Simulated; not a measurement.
We consider chalcopyrite AgGaSe₂, described by PBEsol (plane waves, PAW).

Settings: plane-wave cutoff 520 eV, 8×8×8 k mesh, Fermi–Dirac smearing 0.01 eV, no spin polarisation, scalar-relativistic PAW data made under PBE.

Energies at three volumes about the minimum:

| V (Å³/atom) | E − E_lowest (meV/atom) |
|---|---|
| 23.805 | 1.90 |
| 24.291 | 0.00 |
| 24.777 | 1.77 |

Question: Fit a parabola by hand: where is the minimum, and what is the bulk modulus?

Answer: Slopes: (0.00 − 1.90)/(24.291 − 23.805) = -3.909 and (1.77 − 0.00)/(24.777 − 24.291) = 3.642 meV/Å³. Curvature E″ = 2 × (3.642 − (-3.909))/(24.777 − 23.805) = 15.537 meV/Å⁶. From the middle of the first interval, the slope vanishes at V0 = 24.0480 − (-3.909)/15.537 = 24.300 Å³/atom. B = V0 E″ = 24.300 × 15.537 meV/Å³ × 0.1602 GPa per meV/Å³ = 60.5 GPa. The full Birch–Murnaghan fit to all volumes gives V0 = 24.290 Å³/atom and B0 = 60.3 GPa.

Shape and atoms are relaxed at each volume.
